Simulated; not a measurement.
This script for the interaction energy of a dimer with the counterpoise correction of H4Si, SMILES [SiH4] with the DFT code, driven from Python holds a mistake.

`dimer.py`
```python
import dft as az

BASIS = 'aug-cc-pVDZ'
FUNCTIONAL = 'PBE0'

FIRST = [
    ('Si', (0.0, 0.0003, -0.0008)),
    ('H', (0.9513, -0.6773, 0.8764)),
    ('H', (-1.309, 0.0442, 0.646)),
    ('H', (-0.1032, -0.7292, -1.2622)),
    ('H', (0.4609, 1.362, -0.2594)),
]
SECOND = [
    ('Si', (2.102, -2.1386, -2.8543)),
    ('H', (2.9185, -2.1568, -1.6433)),
    ('H', (2.7601, -1.3209, -3.8701)),
    ('H', (0.7901, -1.5739, -2.5478)),
    ('H', (1.943, -3.5017, -3.3548)),
]

def energy(atoms, ghosts=()):
    molecule = az.Crystal.molecule()
    for symbol, xyz in atoms:
        molecule = molecule.atom(symbol, xyz)
    calc = (
        molecule
        .basis(gaussian=BASIS)
        .functional(FUNCTIONAL)
    )
    deck = calc.input()
    if ghosts:
        deck = deck.set(az.key.basis.gaussian.ghost_atoms, [{'symbol': s, 'position_ang': list(xyz)} for s, xyz in ghosts])
    return az.Session.from_dict(deck).plan().execute().report['free_energy_ev']

both = energy(FIRST + SECOND)
alone = energy(FIRST) + energy(SECOND)
ghosted = energy(FIRST, SECOND) + energy(SECOND, FIRST)
print(f'dimer {both:.6f} eV')
print(f'interaction, uncorrected   {(both - alone):8.3f} eV')
print(f'interaction, counterpoise  {(both - ghosted):8.3f} eV')
print(f'basis-set superposition    {(alone - ghosted):8.3f} eV')
```

```console
$ python dimer.py
Traceback (most recent call last):
  File "dimer.py", line 35, in <module>
    both = energy(FIRST + SECOND)
  File "dimer.py", line 27, in energy
    .basis(gaussian=BASIS)
     ^^^^^
AttributeError: 'Crystal' object has no attribute 'basis'
```

Find the fault and give the corrected script.

The fault: settings are called on the crystal, without .calculation(). The correction:

```diff
--- before
+++ after
@@ -25,3 +25,3 @@
     calc = (
-        molecule
+        molecule.calculation()
         .basis(gaussian=BASIS)
```

After the fix:

`python dimer.py` gives:
```text
dimer -15877.210060 eV
interaction, uncorrected      0.132 eV
interaction, counterpoise     0.146 eV
basis-set superposition       0.014 eV
```

Total energies depend on the basis set; only differences at equal settings carry meaning. The dimer is a generated trial pose of unrelaxed monomers, not a minimum, so the figure is no binding energy, and the basis set is small. This level lacks the dispersion part of the attraction (electrostatics and induction are there), which can decide the sign where the interaction is weak. It ran for 11 s on 1 thread of Arm Neoverse V1 (shared host), peak memory 0.26 GiB.

(Lines on the test bed's own set-up are left out of the output.)
